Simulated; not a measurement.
A nudged elastic band was laid between two geometries of ClH3Si + H2 (7 atoms, charge 0, multiplicity 1).

The calculation used RKS revPBE-D4/def2-SVP.

| Item | Value |
| --- | --- |
| movable images | 7 |
| climbing image | yes |
| spring | 5.0 eV/Å² |
| optimiser | quadratic models (default) |
| start path | through a guess of the saddle point |
| force threshold | 0.05 eV/Å |
| iteration limit | 60 |
| end points | relaxed |

First end point:

```xyz
7
Properties=species:S:1:pos:R:3
Si 0.485 0.000 -0.048
Cl 0.518 0.000 2.042
H 1.898 0.000 -0.554
H -0.228 1.233 -0.520
H -0.228 -1.233 -0.520
H -3.087 0.000 1.119
H -2.465 0.000 1.564
```

Last end point:

```xyz
7
Properties=species:S:1:pos:R:3
Si -0.314 0.000 -0.565
Cl -0.349 0.000 3.460
H 0.926 0.000 0.279
H -0.357 1.231 -1.425
H -0.357 -1.231 -1.425
H -1.525 0.000 0.335
H -1.130 0.000 2.423
```

(1) What changes between the two ends?

(2) Give the energies along the band, and the barrier.

(3) What is the geometry of the highest image?

Results:

(1) Bonds broken: Si1–Cl2, H6–H7. Bonds formed: Si1–H6, Cl2–H7. ClH3Si + H2 becomes ClH + H4Si.

(2) The run converged. The highest image is number 5 of 0 to 8, 2.12 eV above the first end and 1.45 eV above the last; the last end lies 0.67 eV above the first. A vibrational analysis at the climbing image gives 2 clearly imaginary modes (956i, 140i cm⁻¹): a point of higher order. A lower path may pass nearby, or the ends, which weren't checked, may share the extra mode. The orbitals stay closed-shell, which can raise the energy where a bond breaks towards radicals; this wasn't checked here.

```csv
image,path coordinate (Å),energy (eV),Si1–Cl2 (Å),H6–H7 (Å),Si1–H6 (Å)
0,0.00,0.00,2.09,0.77,3.76
1,0.52,0.01,2.09,0.77,3.27
2,1.05,0.10,2.10,0.77,2.78
3,1.57,0.46,2.13,0.77,2.35
4,2.10,1.31,2.29,0.81,1.98
5,2.62,2.12,2.60,1.00,1.71
6,3.24,1.30,3.05,1.34,1.55
7,3.86,0.75,3.55,1.62,1.51
8,4.48,0.67,4.02,2.12,1.51
```

(3) 
```xyz
7
Properties=species:S:1:pos:R:3
Si -0.199 0.000 -0.075
Cl -0.037 0.000 2.524
H 1.296 0.000 0.075
H -0.571 1.260 -0.806
H -0.571 -1.260 -0.806
H -1.750 0.000 0.647
H -1.273 0.000 1.524
```

Run time: 110 s on 1 thread of Arm Neoverse V1 (shared host), peak memory 0.086 GiB.
